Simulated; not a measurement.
A first try at a rigid scan of one bond angle of C2H2ClN, SMILES N=C=CCl, using the Python package of the program (0.2.0).

The script, `run_bend.py`:
```python
# -*- coding: utf-8 -*-
"""Energy of C2H2ClN against one bond angle."""

import dft as az
from ase import Atoms

atoms = Atoms(["N", "C", "C", "Cl", "H", "H"], positions=[
    (1.1051, 1.32562, -2.50895),
    (0.46543, 0.59866, -0.54215),
    (-0.16856, -0.26342, 1.64196),
    (-2.0473, -2.69547, 1.87534),
    (0.10091, 0.45145, -3.99124),
    (0.62398, 0.46222, 3.43793),
])

# start the scan from a relaxed geometry
first = (
    az.Crystal.molecule_from_ase(atoms).calculation()
    .basis(gaussian="def2-SVP")
    .functional("PBE")
    .relax(force_tolerance=0.02, max_steps=30)
)
atoms.positions = first.run(threads=1, backend="cpu").report["positions_ang"]

rows = []
for angle in [85, 95, 105, 115, 125, 140, 160]:
    bent = atoms.copy()
    bent.set_angle(1, 0, 4, angle, indices=[4])
    base = (
        az.Crystal.molecule_from_ase(bent).calculation()
        .basis(gaussian="def2-SVP")
        .functional("PBE")
    )
    rows.append((angle, base.run(threads=1, backend="cpu").report["free_energy_ev"]))
floor = min(e for _, e in rows)
for angle, e in rows:
    print(f"angle C1-N0-H4 = {angle:3d} deg   {1000 * (e - floor):9.1f} meV")
```

```console
$ python run_bend.py
Traceback (most recent call last):
  File "run_bend.py", line 23, in <module>
    atoms.positions = first.run(threads=1, backend="cpu").report["positions_ang"]
                      ~~~~~~~~~^^^^^^^^^^^^^^^^^^^^^^^^^^
  ...
dft.NonConvergedError: geometry relaxation did not converge after 30 steps: max|allowed force component| = 1.89e0 eV/Å (threshold 2.0e-2). Raise `relax.max_steps` over both its present limit and 30, loosen `relax.f_tol`, or start from a geometry closer to equilibrium. Where this run's directory can be resumed (`checkpoint.write`), a resume goes on for up to `relax.max_steps` more
```
(Library frames cut from the traceback.)

Why does it end like this?

The fault: lengths in bohr are read as angstrom. Mended:

```diff
--- before
+++ after
@@ -7,8 +7,8 @@
 atoms = Atoms(["N", "C", "C", "Cl", "H", "H"], positions=[
-    (1.1051, 1.32562, -2.50895),
-    (0.46543, 0.59866, -0.54215),
-    (-0.16856, -0.26342, 1.64196),
-    (-2.0473, -2.69547, 1.87534),
-    (0.10091, 0.45145, -3.99124),
-    (0.62398, 0.46222, 3.43793),
+    (0.5848, 0.7015, -1.3277),
+    (0.2463, 0.3168, -0.2869),
+    (-0.0892, -0.1394, 0.8689),
+    (-1.0834, -1.4264, 0.9924),
+    (0.0534, 0.2389, -2.1121),
+    (0.3302, 0.2446, 1.8193),
 ])
@@ -20,3 +20,3 @@
     .functional("PBE")
-    .relax(force_tolerance=0.02, max_steps=30)
+    .relax(force_tolerance=0.02, max_steps=80)
 )
```

After the fix:

Running `python run_bend.py` prints:
```text
angle C1-N0-H4 =  85 deg       599.6 meV
angle C1-N0-H4 =  95 deg       256.5 meV
angle C1-N0-H4 = 105 deg        63.3 meV
angle C1-N0-H4 = 115 deg         0.0 meV
angle C1-N0-H4 = 125 deg        39.5 meV
angle C1-N0-H4 = 140 deg       224.7 meV
angle C1-N0-H4 = 160 deg       537.1 meV
```

The scan is rigid, and the energies are electronic, in a modest basis. The zero is the lowest point of the grid, which needn't be the minimum. Run time: 15 s on 1 thread of Intel(R) Xeon(R) 6975P-C (Granite Rapids), on a shared host, peak memory 0.21 GiB.

(A comment or docstring line of the script was reworded after the run, the code is as it ran; lines on the test bed's own set-up are left out of the output.)
